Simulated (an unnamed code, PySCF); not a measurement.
System: sum formula BN2H4Cl, charge 0, multiplicity 1. 
Structure (B3LYP-D3(BJ)/def2-TZVP (unnamed code) minimum search):
SMILES: NB(N)Cl
```xyz
8

B      0.0377    -0.3799     0.2317
Cl    -0.1142     1.1521    -0.7027
N      1.3276    -0.9079     0.4162
N     -1.1419    -0.9641     0.7256
H      1.5145    -1.7558     0.9220
H      2.1444    -0.4576     0.0458
H     -1.1603    -1.8167     1.2571
H     -2.0442    -0.5528     0.5705
```


Quantity: enthalpy of formation at 298 K (from the atomisation energy, B3LYP-D3(BJ)/def2-TZVP harmonic zero-point and thermal terms from the unnamed code, and the atoms' enthalpies of formation in the G2/97 table, which holds older values for B and Si; no spin-orbit terms, and no core term in the frozen-core levels), in eV. Valence correlation only, unless marked. UHF or UKS for open shells. Spin-orbit coupling is left out. Non-relativistic. The coupled-cluster limit lacks core correlation, which all-electron functionals hold. CBS(X,Y): correlation extrapolated as X^-3; Hartree-Fock from the larger set. The bracket is a focal-point correction in the basis named.

| level | program | enthalpy of formation at 298 K (eV) | minus last row |
|---|---|---|---|
| HF/6-31G | unnamed code | 7.09 | 10.92 |
| PBE-D4/def2-TZVPD | unnamed code + dftd4 | -4.79 | -0.96 |
| BLYP-D4/def2-TZVPD | unnamed code + dftd4 | -4.16 | -0.33 |
| TPSSh-D3(BJ)/def2-TZVPD | PySCF + dftd3 | -3.85 | -0.02 |
| TPSSh-D4/def2-TZVPD | PySCF + dftd4 | -3.85 | -0.02 |
| SCS-MP2/6-31G* | unnamed code | -0.77 | 3.06 |
| CCSD/CBS(cc-pV(T+d)Z,cc-pV(Q+d)Z) | unnamed code | -3.27 | 0.56 |
| CCSD(T)/aug-cc-pV(T+d)Z | unnamed code | -3.05 | 0.78 |
| RI-MP2/CBS(cc-pV(T+d)Z,cc-pV(Q+d)Z)+[CCSD(T)-MP2]/cc-pV(T+d)Z | unnamed code | -3.85 | -0.02 |
| CCSD(T)/CBS(cc-pV(T+d)Z,cc-pV(Q+d)Z) | unnamed code | -3.83 | 0.00 |
